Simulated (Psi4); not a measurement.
# C2HClF2 (SMILES FC(F)=CCl): B3LYP/def2-TZVPD (ints tolerance 1e-06, sweep point 3), part 2 of 2

Psi4 1.11. The steps go on from the part before.

## 3. The doublet anion, same level

The input, calc.in:

```
memory 1600 MB

molecule m {
  -1 2
  F      0.901010    -0.810380     1.342040
  C      0.267650    -0.562200     0.220370
  F      0.192510    -1.632620    -0.522730
  C     -0.218360     0.626770    -0.086550
  Cl    -1.039010     0.926430    -1.552100
  H     -0.103800     1.452000     0.598970
  units angstrom
  symmetry c1
}

set {
  reference uks
  puream true
  scf_type direct
  dft_radial_points 99
  dft_spherical_points 590
  ints_tolerance 1e-06
  maxiter 100
}

energy("b3lyp/def2-TZVPD")
print_variables()
```

Launch:

```bash
psi4 -i calc.in -o calc.out -n 1
```

calc.out:

```text
Psi4 1.11 release

   => Loading Basis Set <=

    Name: DEF2-TZVPD
    Role: ORBITAL
    Keyword: BASIS

         ---------------------------------------------------------
                                   SCF
                              UKS Reference
                        1 Threads,   1525 MiB Core
         ---------------------------------------------------------

  ==> Geometry <==

    Molecular point group: c1
    Full point group: C1

    Geometry (in Angstrom), charge = -1, multiplicity = 2:

       Center              X                  Y                   Z               Mass
    ------------   -----------------  -----------------  -----------------  -----------------
         F            1.054837192987    -0.690156626247     1.714590572746    18.998403162730
         C            0.421477192987    -0.441976626247     0.592920572746    12.000000000000
         F            0.346337192987    -1.512396626247    -0.150179427254    18.998403162730
         C           -0.064532807013     0.746993373753     0.286000572746    12.000000000000
         CL          -0.885182807013     1.046653373753    -1.179549427254    34.968852682000
         H            0.050027192987     1.572223373753     0.971520572746     1.007825032230

  Running in c1 symmetry.

  Rotational constants: A =      0.36026  B =      0.07675  C =      0.06327 [cm^-1]
  Rotational constants: A =  10800.17402  B =   2300.96369  C =   1896.84353 [MHz]
  Nuclear repulsion =  213.574873883427927

  Charge       = -1
  Multiplicity = 2
  Electrons    = 49
  Nalpha       = 25
  Nbeta        = 24

  ==> Algorithm <==

  SCF Algorithm Type is DIRECT.
  DIIS enabled.
  MOM disabled.
  Fractional occupation disabled.
  Guess Type is SAD.
  Energy threshold   = 1.00e-06
  Density threshold  = 1.00e-06
  Integral threshold = 1.00e-06

  ==> Primary Basis <==

  Basis Set: DEF2-TZVPD
    Blend: DEF2-TZVPD
    Number of shells: 75
    Number of basis functions: 209
    Number of Cartesian functions: 239
    Spherical Harmonics?: true
    Max angular momentum: 3

  ==> DFT Potential <==

   => LibXC <=

    Version 7.1.2

   => Composite Functional: B3LYP <=

    B3LYP Hyb-GGA Exchange-Correlation Functional

    Deriv               =              1
    GGA                 =           TRUE
    Meta                =          FALSE

    Exchange Hybrid     =           TRUE
    MP2 Hybrid          =          FALSE

   => Exchange Functionals <=

    0.0800   Slater exchange
    0.7200         Becke 88

   => Exact (HF) Exchange <=

    0.2000               HF

   => Correlation Functionals <=

    0.1900   Vosko, Wilk & Nusair (VWN5_RPA)
    0.8100   Lee, Yang & Parr

   => LibXC Density Thresholds  <==

    XC_HYB_GGA_XC_B3LYP:  1.00E-15

   => Molecular Quadrature <=

    Radial Scheme          =       TREUTLER
    Pruning Scheme         =           NONE
    Nuclear Scheme         =       TREUTLER

    Blocking Scheme        =         OCTREE
    BS radius alpha        =              1
    Pruning alpha          =              1
    Radial Points          =             99
    Spherical Points       =            590
    Total Points           =         337901
    Total Blocks           =           2515
    Max Points             =            256
    Max Functions          =            200
    Weights Tolerance      =       1.00E-15

   => Loading Basis Set <=

    Name: (DEF2-TZVPD AUX)
    Role: JKFIT
    Keyword: DF_BASIS_SCF

  Starting with a DF guess...

  ==> Integral Setup <==

  DFHelper Memory: AOs need 0.146 GiB; user supplied 0.146 GiB.
  SCF_SUBTYPE=INCORE selected. In-core MEM_DF algorithm will be used.
  Using in-core AOs.

  ==> MemDFJK: Density-Fitted J/K Matrices <==

    J tasked:                   Yes
    K tasked:                   Yes
    wK tasked:                   No
    Memory [MiB]:               149
    Algorithm:                 Core
    Schwarz Cutoff:           1E-06
    Mask sparsity (%):       7.4952
    Fitting Condition:        1E-10

   => Auxiliary Basis Set <=

  Basis Set: (DEF2-TZVPD AUX)
    Blend: DEF2-UNIVERSAL-JKFIT
    Number of shells: 144
    Number of basis functions: 450
    Number of Cartesian functions: 539
    Spherical Harmonics?: true
    Max angular momentum: 4

  Cached 50.0% of DFT collocation blocks in 0.786 [GiB].

  Minimum eigenvalue in the overlap matrix is 7.8616295229E-06.
  Reciprocal condition number of the overlap matrix is 7.4589994639E-07.
    Using symmetric orthogonalization.

  ==> Pre-Iterations <==

  SCF Guess: Superposition of Atomic Densities via on-the-fly atomic UHF (no occupation information).

   -------------------------
    Irrep   Nso     Nmo
   -------------------------
     A        209     209
   -------------------------
    Total     209     209
   -------------------------

  ==> Iterations <==

                           Total Energy        Delta E     RMS |[F,P]|

   @DF-UKS iter SAD:  -736.63969092527111   -7.36640e+02   0.00000e+00
   @DF-UKS iter   1:  -736.33169759024645    3.07993e-01   4.40989e-03 DIIS/ADIIS
   @DF-UKS iter   2:  -733.98031206987139    2.35139e+00   8.34045e-03 DIIS/ADIIS
   @DF-UKS iter   3:  -736.64753345472332   -2.66722e+00   1.83566e-03 DIIS/ADIIS
   @DF-UKS iter   4:  -736.73875249560137   -9.12190e-02   1.27985e-03 DIIS/ADIIS
   @DF-UKS iter   5:  -736.75766799126495   -1.89155e-02   7.03064e-04 DIIS/ADIIS
   @DF-UKS iter   6:  -736.77046101041833   -1.27930e-02   3.49310e-04 DIIS/ADIIS
   @DF-UKS iter   7:  -736.77304262918460   -2.58162e-03   1.82036e-04 DIIS/ADIIS
   @DF-UKS iter   8:  -736.77384201107282   -7.99382e-04   5.69736e-05 DIIS
   @DF-UKS iter   9:  -736.77391173721264   -6.97261e-05   2.33659e-05 DIIS
   @DF-UKS iter  10:  -736.77392885523147   -1.71180e-05   1.19228e-05 DIIS
   @DF-UKS iter  11:  -736.77393787296785   -9.01774e-06   8.26377e-06 DIIS
   @DF-UKS iter  12:  -736.77394136110070   -3.48813e-06   2.52532e-06 DIIS
   @DF-UKS iter  13:  -736.77394238451643   -1.02342e-06   9.93587e-07 DIIS
   @DF-UKS iter  14:  -736.77394249430301   -1.09787e-07   5.15889e-07 DIIS

  DF guess converged.

  ==> DirectJK: Integral-Direct J/K Matrices <==

    J tasked:                  Yes
    K tasked:                  Yes
    wK tasked:                  No
    Integrals threads:           1
    Screening Type:           CSAM
    Screening Cutoff:        1E-06
    Incremental Fock:           No

   @UKS iter  15:  -736.77351961646298   -7.36774e+02   1.45319e-05 DIIS
   @UKS iter  16:  -736.77353806871588   -1.84523e-05   9.29916e-06 DIIS
   @UKS iter  17:  -736.77354032294807   -2.25423e-06   9.54516e-06 DIIS
   @UKS iter  18:  -736.77354395441057   -3.63146e-06   2.27714e-06 DIIS
   @UKS iter  19:  -736.77354428391038   -3.29500e-07   1.69953e-06 DIIS
   @UKS iter  20:  -736.77354442056867   -1.36658e-07   9.22619e-07 DIIS
  Energy and wave function converged.

  ==> Post-Iterations <==

   Electrons on quadrature grid:
      Nalpha   =   25.0000011812 ; deviation = 1.181e-06
      Nbeta    =   24.0000000701 ; deviation = 7.009e-08
      Ntotal   =   49.0000012513 ; deviation = 1.251e-06

   @Spin Contamination Metric:   4.928530101E-05
   @S^2 Expected:                7.500000000E-01
   @S^2 Observed:                7.500492853E-01
   @S   Expected:                5.000000000E-01
   @S   Observed:                5.000000000E-01

    Orbital Energies [Eh]
    ---------------------

    Alpha Occupied:

       1A   -101.403642     2A    -24.603787     3A    -24.603295
       4A    -10.218203     5A    -10.098301     6A     -9.335275
       7A     -7.097158     8A     -7.088067     9A     -7.087721
      10A     -1.179424    11A     -1.118864    12A     -0.756027
      13A     -0.633930    14A     -0.519851    15A     -0.469777
      16A     -0.414080    17A     -0.409876    18A     -0.337037
      19A     -0.335733    20A     -0.321678    21A     -0.302530
      22A     -0.238839    23A     -0.189549    24A     -0.121917
      25A      0.076434

    Alpha Virtual:

      26A      0.100431    27A      0.120521    28A      0.134267
      29A      0.142446    30A      0.144505    31A      0.158601
      32A      0.171826    33A      0.178820    34A      0.185953
      35A      0.210604    36A      0.211912    37A      0.217554
      38A      0.251103    39A      0.275174    40A      0.287401
      41A      0.292336    42A      0.302623    43A      0.310602
      44A      0.324709    45A      0.346518    46A      0.353510
      47A      0.361300    48A      0.385257    49A      0.391325
      50A      0.407453    51A      0.409565    52A      0.415045
      53A      0.419762    54A      0.445963    55A      0.447605
      56A      0.453160    57A      0.480460    58A      0.496037
      59A      0.504495    60A      0.519284    61A      0.537219
      62A      0.542584    63A      0.565101    64A      0.576741
      65A      0.610193    66A      0.624543    67A      0.660574
      68A      0.687832    69A      0.691516    70A      0.707378
      71A      0.712137    72A      0.712801    73A      0.720324
      74A      0.732957    75A      0.744355    76A      0.778632
      77A      0.785913    78A      0.786985    79A      0.803611
      80A      0.804827    81A      0.821742    82A      0.841877
      83A      0.848569    84A      0.891977    85A      0.923802
      86A      0.933241    87A      0.949505    88A      0.952989
      89A      0.969672    90A      0.972194    91A      1.035938
      92A      1.077869    93A      1.091194    94A      1.118082
      95A      1.137963    96A      1.168584    97A      1.226893
      98A      1.292616    99A      1.330451   100A      1.355406
     101A      1.383243   102A      1.399701   103A      1.423131
     104A      1.494513   105A      1.522476   106A      1.543738
     107A      1.578322   108A      1.663841   109A      1.764757
     110A      1.849663   111A      1.899288   112A      1.954450
     113A      1.979033   114A      2.017218   115A      2.049292
     116A      2.060873   117A      2.061293   118A      2.097243
     119A      2.110029   120A      2.170521   121A      2.209982
     122A      2.216434   123A      2.234273   124A      2.249956
     125A      2.288064   126A      2.317269   127A      2.344192
     128A      2.367434   129A      2.376597   130A      2.437085
     131A      2.516215   132A      2.524556   133A      2.564822
     134A      2.589735   135A      2.599106   136A      2.653887
     137A      2.675295   138A      2.677878   139A      2.797745
     140A      2.818395   141A      2.878815   142A      2.899830
     143A      2.950668   144A      3.024042   145A      3.079125
     146A      3.119961   147A      3.126136   148A      3.205533
     149A      3.238564   150A      3.269980   151A      3.327693
     152A      3.374288   153A      3.386134   154A      3.414506
     155A      3.479665   156A      3.480338   157A      3.556262
     158A      3.558978   159A      3.609635   160A      3.674646
     161A      3.708909   162A      3.755582   163A      3.920898
     164A      3.983273   165A      4.051817   166A      4.137729
     167A      4.173015   168A      4.240175   169A      4.286179
     170A      4.398945   171A      4.462886   172A      4.561353
     173A      4.665953   174A      4.847186   175A      4.934766
     176A      5.599921   177A      5.641914   178A      6.946822
     179A      6.957140   180A      6.964040   181A      6.966616
     182A      6.981184   183A      7.113214   184A      7.135922
     185A      7.194632   186A      7.308917   187A      7.382746
     188A      7.522671   189A      7.555149   190A      7.688544
     191A      8.029127   192A      8.553199   193A      8.638743
     194A      8.653189   195A      8.661688   196A      8.881049
     197A      8.905160   198A      9.068747   199A      9.182068
     200A      9.346282   201A      9.410889   202A     11.018858
     203A     11.136991   204A     11.482067   205A     22.479192
     206A     23.326735   207A     26.435681   208A     57.484074
     209A     57.538875

    Beta Occupied:

       1A   -101.403448     2A    -24.603494     3A    -24.602738
       4A    -10.218028     5A    -10.097724     6A     -9.335001
       7A     -7.096983     8A     -7.087883     9A     -7.087539
      10A     -1.178538    11A     -1.118017    12A     -0.755291
      13A     -0.632457    14A     -0.518872    15A     -0.469131
      16A     -0.413197    17A     -0.409156    18A     -0.336152
      19A     -0.335247    20A     -0.320832    21A     -0.301475
      22A     -0.238284    23A     -0.188989    24A     -0.121165

    Beta Virtual:

      25A      0.107596    26A      0.117780    27A      0.130773
      28A      0.135832    29A      0.147998    30A      0.154977
      31A      0.166140    32A      0.178271    33A      0.185146
      34A      0.191865    35A      0.215909    36A      0.219251
      37A      0.225080    38A      0.255021    39A      0.278512
      40A      0.292014    41A      0.295308    42A      0.306028
      43A      0.314530    44A      0.327009    45A      0.348981
      46A      0.355964    47A      0.361032    48A      0.386441
      49A      0.392323    50A      0.409627    51A      0.411327
      52A      0.417763    53A      0.423058    54A      0.447756
      55A      0.449972    56A      0.454904    57A      0.483152
      58A      0.497072    59A      0.505476    60A      0.519330
      61A      0.539014    62A      0.543453    63A      0.564331
      64A      0.577047    65A      0.611369    66A      0.626925
      67A      0.662675    68A      0.688812    69A      0.691879
      70A      0.707185    71A      0.712768    72A      0.713696
      73A      0.720567    74A      0.733439    75A      0.744851
      76A      0.780940    77A      0.787418    78A      0.787523
      79A      0.803433    80A      0.806654    81A      0.822476
      82A      0.842758    83A      0.851152    84A      0.892749
      85A      0.925479    86A      0.934080    87A      0.950612
      88A      0.953020    89A      0.971499    90A      0.973717
      91A      1.036346    92A      1.078837    93A      1.092143
      94A      1.118530    95A      1.137311    96A      1.169349
      97A      1.227535    98A      1.292227    99A      1.330283
     100A      1.355494   101A      1.383224   102A      1.400615
     103A      1.423671   104A      1.495110   105A      1.522988
     106A      1.544509   107A      1.578907   108A      1.664138
     109A      1.765246   110A      1.850388   111A      1.900587
     112A      1.955181   113A      1.979430   114A      2.017838
     115A      2.049534   116A      2.061114   117A      2.061618
     118A      2.097413   119A      2.110321   120A      2.171032
     121A      2.210246   122A      2.216628   123A      2.234297
     124A      2.250100   125A      2.288257   126A      2.317628
     127A      2.344503   128A      2.367659   129A      2.377069
     130A      2.437813   131A      2.516610   132A      2.525118
     133A      2.565494   134A      2.590073   135A      2.599720
     136A      2.654537   137A      2.675974   138A      2.678623
     139A      2.798311   140A      2.819083   141A      2.879396
     142A      2.900613   143A      2.951496   144A      3.024656
     145A      3.079951   146A      3.120862   147A      3.127100
     148A      3.206566   149A      3.239228   150A      3.270697
     151A      3.328383   152A      3.375274   153A      3.387305
     154A      3.415307   155A      3.480256   156A      3.481262
     157A      3.556866   158A      3.559610   159A      3.610889
     160A      3.675857   161A      3.709468   162A      3.756297
     163A      3.921576   164A      3.983843   165A      4.053087
     166A      4.138337   167A      4.173770   168A      4.240881
     169A      4.286671   170A      4.399707   171A      4.463550
     172A      4.561956   173A      4.666596   174A      4.848242
     175A      4.936140   176A      5.600756   177A      5.642431
     178A      6.947039   179A      6.957403   180A      6.964317
     181A      6.966851   182A      6.981467   183A      7.113527
     184A      7.136265   185A      7.194984   186A      7.309336
     187A      7.383105   188A      7.523155   189A      7.555640
     190A      7.689065   191A      8.029785   192A      8.553750
     193A      8.639311   194A      8.653718   195A      8.662293
     196A      8.881620   197A      8.905764   198A      9.069351
     199A      9.182690   200A      9.346892   201A      9.411514
     202A     11.019130   203A     11.137267   204A     11.482327
     205A     22.479806   206A     23.327014   207A     26.436075
     208A     57.484582   209A     57.539350

    Final Occupation by Irrep:
              A
    DOCC [    24 ]
    SOCC [     1 ]
    NA   [    25 ]
    NB   [    24 ]

  @UKS Final Energy:  -736.77354442056867

   => Energetics <=

    Nuclear Repulsion Energy =            213.5748738834279266
    One-Electron Energy =               -1448.1289477322748098
    Two-Electron Energy =                 546.6240305294222708
    DFT Exchange-Correlation Energy =     -48.8435011011440707
    Empirical Dispersion Energy =           0.0000000000000000
    VV10 Nonlocal Energy =                  0.0000000000000000
    Total Energy =                       -736.7735444205686690

  UHF NO Occupations:
  HONO-2 :   23  A 1.9999937
  HONO-1 :   24  A 1.9999900
  HONO-0 :   25  A 1.0000000
  LUNO+0 :   26  A 0.0000100
  LUNO+1 :   27  A 0.0000063
  LUNO+2 :   28  A 0.0000034
  LUNO+3 :   29  A 0.0000018

Computation Completed

Properties will be evaluated at   0.000000,   0.000000,   0.000000 [a0]

Properties computed using the SCF density matrix

 Multipole Moments:

 ------------------------------------------------------------------------------------
     Multipole            Electronic (a.u.)      Nuclear  (a.u.)        Total (a.u.)
 ------------------------------------------------------------------------------------

 L = 1.  Multiply by 2.5417464519 to convert [e a0] to [Debye]
 Dipole X            :          1.3327366           -0.4645792            0.8681574
 Dipole Y            :         -3.6055266            2.5935583           -1.0119683
 Dipole Z            :          0.6501508            0.5147756            1.1649263
 Magnitude           :                                                    1.7705453

 ------------------------------------------------------------------------------------

	total time  =        244 seconds =       4.07 minutes

  Variable Map:
  ----------------------------------------------------------------------------
  "CURRENT ENERGY"              =>    -736.773544420569
  "CURRENT REFERENCE ENERGY"    =>    -736.773544420569
  "DD SOLVATION ENERGY"         =>       0.000000000000
  "DFT FUNCTIONAL TOTAL ENERGY" =>    -736.773544420569
  "DFT TOTAL ENERGY"            =>    -736.773544420569
  "DFT VV10 ENERGY"             =>       0.000000000000
  "DFT XC ENERGY"               =>     -48.843501101144
  "GRID ELECTRONS ALPHA"        =>      25.000001181238
  "GRID ELECTRONS BETA"         =>      24.000000070094
  "GRID ELECTRONS TOTAL"        =>      49.000001251332
  "NUCLEAR REPULSION ENERGY"    =>     213.574873883428
  "ONE-ELECTRON ENERGY"         =>   -1448.128947732275
  "PCM POLARIZATION ENERGY"     =>       0.000000000000
  "PE ENERGY"                   =>       0.000000000000
  "SCF ITERATION ENERGY"        =>    -736.773544420569
  "SCF ITERATIONS"              =>      20.000000000000
  "SCF TOTAL ENERGY"            =>    -736.773544420569
  "TWO-ELECTRON ENERGY"         =>     546.624030529422
  "XC GRID RADIAL POINTS"       =>      99.000000000000
  "XC GRID SPHERICAL POINTS"    =>     590.000000000000
  "XC GRID TOTAL POINTS"        =>  337901.000000000000

  Array Variable Map:
  ----------------------------------------------------------------------------
  "CURRENT DIPOLE"              =>       0.868157382410 ... 1.164926336166 1 by 3
  "SCF DIPOLE"                  =>       0.868157382410 ... 1.164926336166 1 by 3
  "SCF TOTAL ENERGIES"          =>    -736.773519616463 ... -736.773544420569 1 by 6

    Psi4 run time: 0:04:03.82
```

It took 4.1 min on 1 thread of Intel Xeon Platinum 8488C (Sapphire Rapids), shared host; peak memory 1.2 GiB.

## 4. What came out

The summary covers parts 1 to 2.

Level: B3LYP/def2-TZVPD (ints tolerance 1e-06, sweep point 3).

| quantity | value |
| --- | --- |
| singlet C2HClF2: total energy | -736.81026 Eh |
| singlet C2HClF2: dipole moment | 1.01 D |
| singlet C2HClF2: HOMO energy | -7.27 eV |
| singlet C2HClF2: LUMO energy | -0.22 eV |
| singlet C2HClF2: HOMO–LUMO gap | 7.04 eV |
| doublet anion: total energy | -736.77354 Eh |
| doublet anion: HOMO energy (highest over α and β) | 2.08 eV |
| doublet anion: LUMO energy (lowest over α and β) | 2.73 eV |
| doublet anion: ⟨S²⟩ | 0.750 |
| vertical electron affinity (to the doublet anion) | -0.999 eV |

**Reading.** The anion lies 1.00 eV (23.0 kcal/mol) above the neutral: the electron isn't bound at this level, and such a value depends on the basis. The HOMO (doublet anion) lies at positive energy, 2.08 eV; only total energies tell whether the electron is bound.
